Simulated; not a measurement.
A run for the program: R-CCSD(T)/aug-cc-pVDZ on C2H4 (SMILES C=C) with ghost functions, monomers drawn apart or pushed together.

Input:
```yaml
crystal:
  periodic: [false, false, false]
  atoms:
    - {symbol: C, position_ang: [-0.03225507, 0.66755394, 0.03665717]}
    - {symbol: C, position_ang: [-0.07813684, -0.65584861, 0.00335172]}
    - {symbol: H, position_ang: [0.58370793, 1.23466737, -0.65075066]}
    - {symbol: H, position_ang: [-0.61179920, 1.23759175, 0.75271224]}
    - {symbol: H, position_ang: [-0.69655315, -1.21954141, 0.69125083]}
    - {symbol: H, position_ang: [0.49840603, -1.22846040, -0.71310154]}
basis:
  gaussian:
    orbitals: aug-cc-pVDZ
    ghost_atoms:
      - {symbol: C, position_ang: [-0.15776480, -0.10189769, 6.36747301]}
      - {symbol: O, position_ang: [0.84749263, -0.02890261, 6.86674973]}
magnetization: {spin_polarized: false}
correlation: {method: ccsd_t, electrons: outside_noble_gas}
scf: {lower_state_search: off}
```

The log:

```
WARN dft: RAYON_NUM_THREADS=1 ignored (pool sized by the plan → 1); use --threads N
Functional definition: HF
these checks for a lower state are left out or cut short: stability, starts, cluster_reference, orbital_swaps, neighbouring_geometries, increment
integrals: 0.22 GiB planned
1069 factors; integrals over basis functions are off by at most 5.0e-4 eV
mean field: 0.22 GiB planned
mean field evaluation 1: about -2121.8780 eV, gradient 2.6e1 eV
mean field evaluation 2: about -2121.8780 eV, gradient 2.6e1 eV
mean field evaluation 4: about -2123.6634 eV, gradient 1.9e0 eV
mean field evaluation 8: about -2123.6774 eV, gradient 8.6e-5 eV
mean field -2123.67735049 eV, -78.0437031504 hartree, gradient 2.0e-6 eV, S^2 0.000000; 0 other end points of the search recorded, 0 dependent functions left out
2 core orbitals not correlated
reference -2123.67735049 eV, -78.0437031504 hartree; 6, 6 occupied and 120, 120 virtual orbitals, 1069 factors
second order -7.73548318 eV of doubles, -0.00000000 eV of singles
coupled cluster: 0.65 GiB planned
cycle   1  -8.24051633 eV  change   -5.1e-1 eV  update   6.1e-2
cycle   2  -8.49218746 eV  change   -2.5e-1 eV  update   2.1e-2
cycle   3  -8.52790517 eV  change   -3.6e-2 eV  update   8.0e-3
cycle   4  -8.52877525 eV  change   -8.7e-4 eV  update   2.5e-3
cycle   5  -8.52888634 eV  change   -1.1e-4 eV  update   5.5e-4
cycle   6  -8.52889011 eV  change   -3.8e-6 eV  update   1.5e-4
cycle   7  -8.52891003 eV  change   -2.0e-5 eV  update   3.0e-5
cycle   8  -8.52891676 eV  change   -6.7e-6 eV  update   8.9e-6
perturbative correction -0.30034696 eV, -0.0110375473 hartree
Total energy: -2132.50661422 eV, -78.3681726075 hartree
Checks for a lower state left out: stability, starts, cluster_reference, orbital_swaps, neighbouring_geometries, increment
```

The run converged.

Cost: about 9 core-seconds (a rough figure).
